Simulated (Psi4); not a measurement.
# M06-L/cc-pVDZ run of Si2H5Cl (SMILES [SiH3][SiH2]Cl)

What is the energy change on altering one bond length of Si2H5Cl at M06-L/cc-pVDZ? 

The results are computed with Psi4 1.11.

1 further run of the same task is left out (set aside as unsound or not needed).

## 1. The structure to begin with

Si2H5Cl: 8 atoms, total charge 0, spin state singlet. SMILES: `[SiH3][SiH2]Cl`. The shape is that of a PBE0-D4/def2-TZVP optimisation.

Bond lengths: Si1–Si2 2.338 Å, Si2–Cl3 2.065 Å, Si1–H4 1.488 Å, Si1–H5 1.486 Å, Si1–H6 1.486 Å, Si2–H7 1.485 Å, Si2–H8 1.485 Å. Some angles: Si1–Si2–Cl3 108.7°, Si1–Si2–H7 111.9°, Si1–Si2–H8 111.8°, Cl3–Si2–H7 107.7°, Cl3–Si2–H8 107.7°, Si2–Si1–H4 109.6°, Si2–Si1–H5 109.6°, Si2–Si1–H6 109.6°, H7–Si2–H8 108.8°, H4–Si1–H5 109.3°.

## 2. Energy and gradient at M06-L/cc-pVDZ

The input, clh5si2.json:

```json
{
 "schema_name": "qcschema_input",
 "schema_version": 1,
 "molecule": {
  "schema_name": "qcschema_molecule",
  "schema_version": 2,
  "symbols": ["Si", "Si", "Cl", "H", "H", "H", "H", "H"],
  "geometry": [-1.33509151, 1.6663605, -0.73756011, 1.08356896, -1.77407489, 0.61586174, 4.59505804, -0.47791174, 1.71587132, -3.87960773, 0.77497668, -1.53634734, -0.06481761, 2.91150104, -2.91017823, -1.61477097, 3.50676477, 1.36457123, -0.07899055, -3.06664756, 2.81833754, 1.46869514, -3.64887217, -1.43600288],
  "molecular_charge": 0,
  "molecular_multiplicity": 1,
  "fix_symmetry": "c1"
 },
 "driver": "gradient",
 "model": {
  "method": "m06-l",
  "basis": "cc-pVDZ"
 },
 "keywords": {
  "puream": true,
  "e_convergence": 1e-09,
  "d_convergence": 1e-08,
  "scf_type": "pk",
  "dft_radial_points": 99,
  "dft_spherical_points": 590
 }
}
```

The run is started by

```bash
$ psi4 --qcschema clh5si2.json -n 1 --memory 2200MB
```

stdout:

```text
[...]
  Running in c1 symmetry.
[...]
  Nuclear repulsion =  191.508261892085386
[...]
  Multiplicity = 1
[...]
  Nalpha       = 25
  Nbeta        = 25
[...]
    Number of basis functions: 79
[...]
   @RKS iter   1: -1042.17281840555825   -2.95718e-01   3.37302e-03 ADIIS/DIIS
[...]
   @RKS iter  11: -1042.22485349912131   -4.09273e-12   6.64525e-09 DIIS
[...]
    Orbital Energies [Eh]
    ---------------------
    Doubly Occupied:
       1A   -101.183410     2A    -65.875559     3A    -65.840827
       4A     -9.407040     5A     -7.112397     6A     -7.105343
       7A     -7.105330     8A     -5.283122     9A     -5.252998
      10A     -3.595170    11A     -3.590368    12A     -3.590348
      13A     -3.561903    14A     -3.561513    15A     -3.561383
      16A     -0.796333    17A     -0.541655    18A     -0.482570
      19A     -0.369929    20A     -0.360990    21A     -0.334889
      22A     -0.329720    23A     -0.325318    24A     -0.289878
      25A     -0.266389
[...]
  @RKS Final Energy: -1042.22485349912131
   => Energetics <=
    Nuclear Repulsion Energy =            191.5082618920853861
    One-Electron Energy =               -1822.6121955005066866
    Two-Electron Energy =                 660.8877624121791996
    DFT Exchange-Correlation Energy =     -72.0086823028791372
    Empirical Dispersion Energy =           0.0000000000000000
    VV10 Nonlocal Energy =                  0.0000000000000000
    Total Energy =                      -1042.2248534991213091
[...]
 Multipole Moments:
 ------------------------------------------------------------------------------------
     Multipole            Electronic (a.u.)      Nuclear  (a.u.)        Total (a.u.)
 ------------------------------------------------------------------------------------
 L = 1.  Multiply by 2.5417464519 to convert [e a0] to [Debye]
 Dipole X            :          6.8555508           -7.4416977           -0.5861469
 Dipole Y            :         -0.9742437            0.8721677           -0.1020760
 Dipole Z            :          2.6316587           -2.8305720           -0.1989133
 Magnitude           :                                                    0.6273390
[...]
  -Total Gradient:
     Atom            X                  Y                   Z
    ------   -----------------  -----------------  -----------------
       1       -0.001342631433     0.001760729765    -0.000728247871
       2        0.009729906134     0.001126481697     0.003391362961
       3       -0.009584730396    -0.003445282279    -0.003014682620
       4        0.002025071485     0.000552671372     0.000656718512
       5       -0.001001336636    -0.001032518017     0.001691055208
       6        0.000197720536    -0.001476161093    -0.001634243836
       7        0.000403171450     0.000982623492    -0.001792143031
       8       -0.000739391323     0.001422899163     0.001333288459
[...]
```

The result, in JSON:

```text
{
 "driver": "gradient",
 "model": {
  "method": "m06-l",
  "basis": "cc-pVDZ"
 },
 "success": true,
 "return_result": [-0.0013426314334899943, 0.0017607297653331952, -0.0007282478712989076, 0.009729906134070057, 0.0011264816973025303, 0.0033913629606598626, -0.009584730396282576, -0.003445282279088288, -0.0030146826197395143, 0.0020250714848995544, 0.0005526713718632809, 0.0006567185120505692, -0.0010013366364618748, -0.0010325180168341136, 0.0016910552084575398, 0.0001977205362863315, -0.0014761610933162195, -0.0016342438356621025, 0.00040317145047931435, 0.0009826234921715554, -0.0017921430308886765, -0.0007393913228225177, 0.0014228991626284437, 0.0013332884588997812],
 "properties": {
  "calcinfo_nbasis": 79,
  "calcinfo_nmo": 79,
  "calcinfo_nalpha": 25,
  "calcinfo_nbeta": 25,
  "calcinfo_natom": 8,
  "nuclear_repulsion_energy": 191.5082618920854,
  "return_energy": -1042.2248534991213,
  "return_gradient": [-0.0013426314334899943, 0.0017607297653331952, -0.0007282478712989076, 0.009729906134070057, 0.0011264816973025303, 0.0033913629606598626, -0.009584730396282576, -0.003445282279088288, -0.0030146826197395143, 0.0020250714848995544, 0.0005526713718632809, 0.0006567185120505692, -0.0010013366364618748, -0.0010325180168341136, 0.0016910552084575398, 0.0001977205362863315, -0.0014761610933162195, -0.0016342438356621025, 0.00040317145047931435, 0.0009826234921715554, -0.0017921430308886765, -0.0007393913228225177, 0.0014228991626284437, 0.0013332884588997812],
  "scf_one_electron_energy": -1822.6121955005067,
  "scf_two_electron_energy": 660.8877624121792,
  "scf_xc_energy": -72.00868230287914,
  "scf_dipole_moment": [-0.586146909537991, -0.10207599561992364, -0.19891333663307575],
  "scf_total_energy": -1042.2248534991213,
  "scf_total_gradient": [-0.0013426314334899943, 0.0017607297653331952, -0.0007282478712989076, 0.009729906134070057, 0.0011264816973025303, 0.0033913629606598626, -0.009584730396282576, -0.003445282279088288, -0.0030146826197395143, 0.0020250714848995544, 0.0005526713718632809, 0.0006567185120505692, -0.0010013366364618748, -0.0010325180168341136, 0.0016910552084575398, 0.0001977205362863315, -0.0014761610933162195, -0.0016342438356621025, 0.00040317145047931435, 0.0009826234921715554, -0.0017921430308886765, -0.0007393913228225177, 0.0014228991626284437, 0.0013332884588997812],
  "scf_iterations": 11
 }
}
```

It took 2 min on 1 thread of Intel Xeon Platinum 8259CL at 2.50GHz (Skylake/Cascade Lake), shared host; peak memory 1.5 GiB.

## 3. The distorted shape, same level

The input, clh5si2.inp:

```
memory 2200 mb

molecule {
  0 1
  Si
  Si 1 R2
  Cl 2 R3 1 A3
  H 1 R4 2 A4 3 D4
  H 1 R5 4 A5 2 D5
  H 1 R6 5 A6 4 D6
  H 2 R7 3 A7 1 D7
  H 2 R8 7 A8 3 D8

  R2 = 2.337877
  R3 = 2.064511
  A3 = 108.68745
  R4 = 1.488032
  A4 = 109.60638
  D4 = -179.90149
  R5 = 1.485871
  A5 = 109.27714
  D5 = 120.06502
  R6 = 1.485873
  A6 = 109.49243
  D6 = -119.66988
  R7 = 1.7076
  A7 = 107.73698
  D7 = -121.39251
  R8 = 1.484843
  A8 = 108.84861
  D8 = 116.56043
  symmetry c1
}

set reference rks
set puream true
set e_convergence 1e-09
set d_convergence 1e-08
set scf_type pk
set dft_radial_points 99
set dft_spherical_points 590

e_tot, wfn = gradient("m06-l/cc-pVDZ", return_wfn=True)
oeprop(wfn, "QUADRUPOLE", "DIPOLE", "LOWDIN_CHARGES")
```

The run is started by

```bash
$ psi4 -n 1 clh5si2.inp clh5si2.out
```

clh5si2.out:

```text
[...]
  Running in c1 symmetry.
[...]
  Nuclear repulsion =  190.542405404928587
[...]
  Multiplicity = 1
[...]
  Nalpha       = 25
  Nbeta        = 25
[...]
    Number of basis functions: 79
[...]
   @RKS iter   1: -1042.16133394411418   -3.30791e-01   3.36215e-03 ADIIS/DIIS
[...]
   @RKS iter  12: -1042.21324503231585   -1.13687e-12   2.88085e-09 DIIS
[...]
    Orbital Energies [Eh]
    ---------------------
    Doubly Occupied:
       1A   -101.186724     2A    -65.890075     3A    -65.843923
       4A     -9.410288     5A     -7.115686     6A     -7.108619
       7A     -7.108530     8A     -5.293601     9A     -5.255954
      10A     -3.605615    11A     -3.601569    12A     -3.600736
      13A     -3.564965    14A     -3.564425    15A     -3.564299
      16A     -0.799137    17A     -0.540849    18A     -0.478393
      19A     -0.371059    20A     -0.352577    21A     -0.336762
      22A     -0.330027    23A     -0.326888    24A     -0.287723
      25A     -0.267374
[...]
  @RKS Final Energy: -1042.21324503231585
   => Energetics <=
    Nuclear Repulsion Energy =            190.5424054049285871
    One-Electron Energy =               -1820.5301770811420283
    Two-Electron Energy =                 659.7304715359539387
    DFT Exchange-Correlation Energy =     -71.9559448920563227
    Empirical Dispersion Energy =           0.0000000000000000
    VV10 Nonlocal Energy =                  0.0000000000000000
    Total Energy =                      -1042.2132450323158537
[...]
  -Total Gradient:
     Atom            X                  Y                   Z
    ------   -----------------  -----------------  -----------------
       1       -0.001450632538    -0.000447320381    -0.001823073875
       2       -0.039383087601    -0.029018889333    -0.012474196083
       3       -0.000146948912     0.008700800204    -0.003320991240
       4        0.000087031429    -0.001876926644     0.000580612004
       5        0.001964124172     0.001170492133     0.000343529747
       6       -0.001584702343     0.001066606894     0.000581186086
       7        0.039863266480     0.021579321687     0.017970776424
       8        0.000603099095    -0.000919433833    -0.001994163531
[...]
 Multipole Moments:
 ------------------------------------------------------------------------------------
     Multipole            Electronic (a.u.)      Nuclear  (a.u.)        Total (a.u.)
 ------------------------------------------------------------------------------------
 L = 1.  Multiply by 2.5417464519 to convert [e a0] to [Debye]
 Dipole X            :         -0.2673308            0.1608433           -0.1064874
 Dipole Y            :         -5.3220974            5.7958745            0.4737771
 Dipole Z            :          5.1703381           -5.5459348           -0.3755967
 Magnitude           :                                                    0.6139033
 L = 2.  Multiply by 1.3450342976 to convert [e a0^2] to [Debye ang]
 Quadrupole XX       :        -54.2030426           22.6089892          -31.5940534
 Quadrupole XY       :         -1.6319060            1.3491470           -0.2827590
[...]
```

Run time: 2.1 min. Hardware: 1 thread of Intel Xeon Platinum 8259CL at 2.50GHz (Skylake/Cascade Lake), shared host; peak memory 1.5 GiB.

## 4. Summary of results

Level: M06-L/cc-pVDZ.

| quantity | value |
| --- | --- |
| first shape: total energy | -1042.22485 Eh |
| first shape: dipole moment | 1.59 D |
| first shape: HOMO energy | -7.25 eV |
| first shape: LUMO energy | -0.80 eV |
| first shape: HOMO–LUMO gap | 6.45 eV |
| first shape: largest force on an atom | 0.546 eV/Å |
| distorted shape: total energy | -1042.21325 Eh |
| distorted shape: dipole moment | 1.56 D |
| distorted shape: HOMO energy | -7.28 eV |
| distorted shape: LUMO energy | -0.85 eV |
| distorted shape: HOMO–LUMO gap | 6.42 eV |
| distorted shape: largest force on an atom | 2.596 eV/Å |
| energy change with the Si2–H7 bond stretched from 1.485 to 1.708 Å | 0.316 eV |

**Reading.** With the Si2–H7 bond stretched from 1.485 to 1.708 Å the energy rises by 0.32 eV (30.5 kJ/mol). The first shape isn't relaxed at this level, so the change isn't measured from a minimum. The largest force (first shape) is 0.55 eV/Å: the shape isn't a stationary point for this species at this level.
